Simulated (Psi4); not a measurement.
# FT97/pcseg-2 (ddCOSMO chlorobenzene) run of CH3FMg (MgMeF)

What is the energy change on altering one bond length of CH3FMg (MgMeF) at FT97/pcseg-2 (ddCOSMO chlorobenzene)? 

Program for the calculation: Psi4 1.11.

1 further run of the same task is left out (it didn't finish).

## (1) The structure to begin with

CH3FMg has 6 atoms, charge 0, and is taken as a singlet. As SMILES, `[CH3][Mg][F]`. Geometry: a GFN1-xTB relaxation, a rough one for these elements and not checked as a minimum.

Bond lengths: Mg1–C2 2.031 Å, Mg1–F6 1.720 Å, C2–H3 1.088 Å, C2–H4 1.088 Å, C2–H5 1.088 Å. Angles: C2–Mg1–F6 179.0°, Mg1–C2–H3 109.9°, Mg1–C2–H4 109.6°, Mg1–C2–H5 109.9°, H3–C2–H4 109.1°, H3–C2–H5 109.2°, H4–C2–H5 109.1°.

## (2) A single-point energy at FT97/pcseg-2 (ddCOSMO chlorobenzene)

The input, ch3fmg.xyz:

```xyz
6
CH3FMg
Mg    -0.017630     0.002740    -1.251670
C      0.001890    -0.001730     0.779460
H     -0.432200     0.921930     1.155870
H      1.027010    -0.085090     1.134990
H     -0.574530    -0.845550     1.153070
F     -0.004540     0.007710    -2.971710
```

The input, ch3fmg.py:

```python
import psi4

psi4.set_memory('1600 MB')
psi4.set_num_threads(1)
psi4.set_output_file('run.log', False)

with open('ch3fmg.xyz') as f:
    atoms = ''.join(f.readlines()[2:])
m = psi4.geometry('0 1\n' + atoms + 'symmetry c1')

psi4.set_options({
    'basis': 'pcseg-2',
    'reference': 'rks',
    'scf_type': 'pk',
    'ddx': True,
    'ddx_model': 'cosmo',
    'ddx_solvent': 'chlorobenzene',
    'ddx_radii_set': 'uff',
})

E = psi4.energy('FT97')
print(f'total energy {E:.8f} hartree = {E * 27.211386:.5f} eV')
for k, v in sorted(psi4.core.scalar_variables().items()):
    print(f'{k:45s} {v:18.10f}')
```

On the command line:

```console
$ python ch3fmg.py
```

run.log:

```text
h
    h
    h

    -----------------------------------------------------------------------

    Memory:     1.5 GiB
    Threads:    1
                ecpint, einsums, f̶o̶r̶t̶e̶, gauxc, gcp, g̶d̶m̶a̶, geometric, g̶p̶u̶_̶d̶f̶c̶c̶,
                i̶n̶t̶e̶g̶r̶a̶t̶o̶r̶x̶x̶, i̶p̶i̶, libefp, m̶d̶i̶, m̶p̶2̶d̶, m̶r̶c̶c̶, ooo,
                o̶p̶e̶n̶f̶e̶r̶m̶i̶o̶n̶p̶s̶i̶4̶, pcmsolver, p̶s̶i̶4̶f̶o̶c̶k̶c̶i̶, p̶s̶i̶x̶a̶s̶,
                p̶y̶e̶i̶n̶s̶u̶m̶s̶, r̶e̶s̶p̶, s̶i̶m̶i̶n̶t̶, s̶n̶s̶m̶p̶2̶,
                v̶2̶r̶d̶m̶_̶c̶a̶s̶s̶c̶f̶

  PCM or DDX continuum solvation does not make use of molecular symmetry: further calculations in C1 point group.

   => Loading Basis Set <=

    Name: PCSEG-2
    Role: ORBITAL
    Keyword: BASIS

         ---------------------------------------------------------
                                   SCF
                              RKS Reference
                        1 Threads,   1525 MiB Core
         ---------------------------------------------------------

  ==> Geometry <==

    Molecular point group: c1
    Full point group: C1

    Geometry (in Angstrom), charge = 0, multiplicity = 1:

       Center              X                  Y                   Z               Mass
    ------------   -----------------  -----------------  -----------------  -----------------
         MG          -0.009596642184    -0.000408909591     0.018087177173    23.985041697000
         C            0.009923357816    -0.004878909591     2.049217177173    12.000000000000
         H           -0.424166642184     0.918781090409     2.425627177173     1.007825032230
         H            1.035043357816    -0.088238909591     2.404747177173     1.007825032230
         H           -0.566496642184    -0.848698909591     2.422827177173     1.007825032230
         F            0.003493357816     0.004561090409    -1.701952822827    18.998403162730

  Running in c1 symmetry.

  Rotational constants: A =      5.31428  B =      0.13520  C =      0.13519 [cm^-1]
  Rotational constants: A = 159318.16300  B =   4053.07296  C =   4052.96710 [MHz]
  Nuclear repulsion =   79.918315118910485

  Charge       = 0
  Multiplicity = 1
  Electrons    = 30
  Nalpha       = 15
  Nbeta        = 15

  ==> Algorithm <==

  SCF Algorithm Type is PK.
  DIIS enabled.
  MOM disabled.
  Fractional occupation disabled.
  Guess Type is SAD.
  Energy threshold   = 1.00e-06
  Density threshold  = 1.00e-06
  Integral threshold = 1.00e-12

  ==> Primary Basis <==

  Basis Set: PCSEG-2
    Blend: PCSEG-2
    Number of shells: 47
    Number of basis functions: 121
    Number of Cartesian functions: 135
    Spherical Harmonics?: true
    Max angular momentum: 3

  ==> DFT Potential <==

   => LibXC <=

    Version 7.1.2

   => Composite Functional: FT97 <=

   FT97 GGA Exchange-Correlation Functional

    Deriv               =              1
    GGA                 =           TRUE
    Meta                =          FALSE

    Exchange Hybrid     =          FALSE
    MP2 Hybrid          =          FALSE

   => Exchange Functionals <=

    1.0000   XC_GGA_X_FT97_B

   => Correlation Functionals <=

    1.0000    XC_GGA_C_FT97

   => LibXC Density Thresholds  <==

    XC_GGA_C_FT97:  1.00E-14
    XC_GGA_X_FT97_B:  1.00E-15

   => Molecular Quadrature <=

    Radial Scheme          =       TREUTLER
    Pruning Scheme         =           NONE
    Nuclear Scheme         =       TREUTLER

    Blocking Scheme        =         OCTREE
    BS radius alpha        =              1
    Pruning alpha          =              1
    Radial Points          =             75
    Spherical Points       =            302
    Total Points           =         130617
    Total Blocks           =           1041
    Max Points             =            256
    Max Functions          =            120
    Weights Tolerance      =       1.00E-15

  +----------------------------------------------------------------+
  |                                                                |
  |                        888      888 Y8b    d8Y                 |
  |                        888      888  Y8b  d8Y                  |
  |                        888      888   Y8888Y                   |
  |                    .d88888  .d88888    Y88Y                    |
  |                   d88  888 d88  888    d88b                    |
  |                   888  888 888  888   d8888b                   |
  |                   Y88b 888 Y88b 888  d8Y  Y8b                  |
  |                     Y88888   Y88888 d8Y    Y8b                 |
  |                                                                |
  |                              |
  |                         Version: 0.7.0                         |
  |                                                                |
  +----------------------------------------------------------------+
    enable_fmm              = True
    eta                     = 0.1
    fmm_local_lmax          = 6
    fmm_multipole_lmax      = 9
    incore                  = False
    jacobi_n_diis           = 20
    lmax                    = 9
    logfile                 =
    maxiter                 = 100
    n_lebedev               = 302
    n_proc                  = 1
    shift                   = -1.0
    solvent_kappa           = 0.0
    solvent_epsilon         = 5.6968
    solvent_epsilon_optical = 2.32
    tol                     = 1e-08

    DDX numerical integration setup:

    dft_block_scheme     = ATOMIC
    dft_nuclear_scheme   = BECKE
    dft_pruning_scheme   = ROBUST
    dft_radial_points    = 35
    dft_radial_scheme    = BECKE
    dft_spherical_points = 110

    Cavity sphere setup (in Angstrom):

    Charge       X            Y            Z          Radius
    ------   ----------   ----------   ----------   ----------
     12.00    -0.009597    -0.000409     0.018087     1.661550
      6.00     0.009923    -0.004879     2.049217     2.118050
      1.00    -0.424167     0.918781     2.425627     1.587300
      1.00     1.035043    -0.088239     2.404747     1.587300
      1.00    -0.566497    -0.848699     2.422827     1.587300
      9.00     0.003493     0.004561    -1.701953     1.850200

    Cavity sphere setup (in Bohr):

    Charge       X            Y            Z          Radius
    ------   ----------   ----------   ----------   ----------
     12.00    -0.018135    -0.000773     0.034180     3.139874
      6.00     0.018752    -0.009220     3.872459     4.002534
      1.00    -0.801559     1.736245     4.583771     2.999562
      1.00     1.955948    -0.166747     4.544314     2.999562
      1.00    -1.070524    -1.603809     4.578480     2.999562
      9.00     0.006601     0.008619    -3.216225     3.496371

  ==> Integral Setup <==

  Using in-core PK algorithm.
   Calculation information:
      Number of atoms:                   6
      Number of AO shells:              47
      Number of primitives:             92
      Number of atomic orbitals:       135
      Number of basis functions:       121

      Integral cutoff                 1.00e-12
      Number of threads:                 1

  Performing in-core PK
  Using 54486542 doubles for integral storage.
  We computed 536812 shell quartets total.
  Whereas there are 636756 unique shell quartets.

  ==> DiskJK: Disk-Based J/K Matrices <==

    J tasked:                  Yes
    K tasked:                   No
    wK tasked:                  No
    Memory [MiB]:             1029
    Schwarz Cutoff:          1E-12

  Cached 25.1% of DFT collocation blocks in 0.080 [GiB].

  Minimum eigenvalue in the overlap matrix is 1.9643637334E-03.
  Reciprocal condition number of the overlap matrix is 2.6432946741E-04.
    Using symmetric orthogonalization.

  ==> Pre-Iterations <==

  SCF Guess: Superposition of Atomic Densities via on-the-fly atomic UHF (no occupation information).

   -------------------------
    Irrep   Nso     Nmo
   -------------------------
     A        121     121
   -------------------------
    Total     121     121
   -------------------------

  ==> Iterations <==

                        Total Energy        Delta E     RMS |[F,P]|

   @RKS iter SAD:  -339.01943520813677   -3.39019e+02   0.00000e+00
   @RKS iter   1:  -339.26398762150501   -2.44552e-01   9.56664e-03 DIIS/ADIIS
   @RKS iter   2:  -337.76203489592029    1.50195e+00   1.59329e-02 DIIS/ADIIS
   @RKS iter   3:  -339.84737091788810   -2.08534e+00   2.35909e-03 DIIS/ADIIS
   @RKS iter   4:  -339.84898512625352   -1.61421e-03   1.94645e-03 DIIS/ADIIS
   @RKS iter   5:  -339.87397062195868   -2.49855e-02   1.28728e-04 DIIS/ADIIS
   @RKS iter   6:  -339.87406263561593   -9.20137e-05   3.01369e-05 DIIS
   @RKS iter   7:  -339.87406668127920   -4.04566e-06   7.45770e-06 DIIS
   @RKS iter   8:  -339.87406699920564   -3.17926e-07   1.45926e-06 DIIS
   @RKS iter   9:  -339.87406701653509   -1.73295e-08   3.58980e-07 DIIS
  Energy and wave function converged.

  ==> Post-Iterations <==

   Electrons on quadrature grid:
      Ntotal   =   29.9999670352 ; deviation = -3.296e-05

    Orbital Energies [Eh]
    ---------------------

    Doubly Occupied:

       1A    -46.164268     2A    -24.147628     3A     -9.823724
       4A     -2.892164     5A     -1.671346     6A     -1.671337
       7A     -1.663998     8A     -0.961428     9A     -0.574825
      10A     -0.320475    11A     -0.320454    12A     -0.298432
      13A     -0.276755    14A     -0.276737    15A     -0.189425

    Virtual:

      16A      0.009142    17A      0.050460    18A      0.088400
      19A      0.094212    20A      0.111497    21A      0.115717
      22A      0.148690    23A      0.194911    24A      0.196435
      25A      0.200011    26A      0.330997    27A      0.341193
      28A      0.353316    29A      0.371119    30A      0.385387
      31A      0.392697    32A      0.449479    33A      0.492928
      34A      0.493271    35A      0.550724    36A      0.583428
      37A      0.585377    38A      0.604966    39A      0.607938
      40A      0.609625    41A      0.778150    42A      0.780081
      43A      0.851717    44A      0.942527    45A      0.955088
      46A      0.958073    47A      0.978218    48A      1.079320
      49A      1.084375    50A      1.105250    51A      1.249222
      52A      1.269656    53A      1.270700    54A      1.419582
      55A      1.541820    56A      1.542561    57A      1.670402
      58A      1.671358    59A      1.791074    60A      1.837083
      61A      1.838006    62A      2.029426    63A      2.030140
      64A      2.073944    65A      2.270896    66A      2.333696
      67A      2.471902    68A      2.472707    69A      2.863036
      70A      2.863078    71A      3.040471    72A      3.238030
      73A      3.252378    74A      3.260566    75A      3.260773
      76A      3.337221    77A      3.337749    78A      3.762639
      79A      3.762784    80A      3.799697    81A      3.920797
      82A      3.921437    83A      4.056560    84A      4.056939
      85A      4.087172    86A      4.213103    87A      4.324460
      88A      4.324502    89A      4.332683    90A      4.353410
      91A      4.353478    92A      4.362912    93A      4.362912
      94A      4.394920    95A      4.395082    96A      4.437841
      97A      4.476508    98A      4.476805    99A      4.567819
     100A      4.605659   101A      4.606189   102A      4.633756
     103A      4.732751   104A      4.951025   105A      5.111619
     106A      5.112076   107A      5.572496   108A      5.596676
     109A      5.597591   110A      5.680912   111A      5.732421
     112A      5.733383   113A      5.792572   114A      5.810875
     115A      6.071944   116A      6.072414   117A      7.420333
     118A      7.421730   119A      7.538083   120A      7.538183
     121A      7.762515

    Final Occupation by Irrep:
              A
    DOCC [    15 ]
    NA   [    15 ]
    NB   [    15 ]

  @RKS Final Energy:  -339.87406701653509

   => Energetics <=

    Nuclear Repulsion Energy =             79.9183151189104848
    One-Electron Energy =                -631.8536993039590470
    Two-Electron Energy =                 245.6100649195082610
    DFT Exchange-Correlation Energy =     -33.5048471072842489
    Empirical Dispersion Energy =           0.0000000000000000
    VV10 Nonlocal Energy =                  0.0000000000000000
    DD Solvation Energy =                 -0.0439006437105719
    Total Energy =                       -339.8740670165350934

Computation Completed

Properties will be evaluated at   0.000000,   0.000000,   0.000000 [a0]

Properties computed using the SCF density matrix

 Multipole Moments:

 ------------------------------------------------------------------------------------
     Multipole            Electronic (a.u.)      Nuclear  (a.u.)        Total (a.u.)
 ------------------------------------------------------------------------------------

 L = 1.  Multiply by 2.5417464519 to convert [e a0] to [Debye]
 Dipole X            :         -0.0839407            0.0381739           -0.0457668
 Dipole Y            :          0.0190315           -0.0213299           -0.0022984
 Dipole Z            :         -8.0115513            8.4054552            0.3939038
 Magnitude           :                                                    0.3965604

 ------------------------------------------------------------------------------------

	total time  =         12 seconds =       0.20 minutes
```

The script printed:

```text
total energy -339.87406702 hartree = -9248.44443 eV
CURRENT ENERGY                                   -339.8740670165
CURRENT REFERENCE ENERGY                         -339.8740670165
DD SOLVATION ENERGY                                -0.0439006437
DFT FUNCTIONAL TOTAL ENERGY                      -339.8301663728
DFT TOTAL ENERGY                                 -339.8301663728
DFT VV10 ENERGY                                     0.0000000000
DFT XC ENERGY                                     -33.5048471073
GRID ELECTRONS ALPHA                               14.9999835176
GRID ELECTRONS BETA                                14.9999835176
GRID ELECTRONS TOTAL                               29.9999670352
NUCLEAR REPULSION ENERGY                           79.9183151189
ONE-ELECTRON ENERGY                              -631.8536993040
PCM POLARIZATION ENERGY                             0.0000000000
PE ENERGY                                           0.0000000000
SCF ITERATION ENERGY                             -339.8740670165
SCF ITERATIONS                                      9.0000000000
SCF TOTAL ENERGY                                 -339.8740670165
TWO-ELECTRON ENERGY                               245.6100649195
XC GRID RADIAL POINTS                              75.0000000000
XC GRID SPHERICAL POINTS                          302.0000000000
XC GRID TOTAL POINTS                           130617.0000000000
```

Wall time 13 s (1 thread of Intel Xeon 6975P-C (Granite Rapids), shared host); peak memory 0.73 GiB.

(Continued in part 2 of 2.)
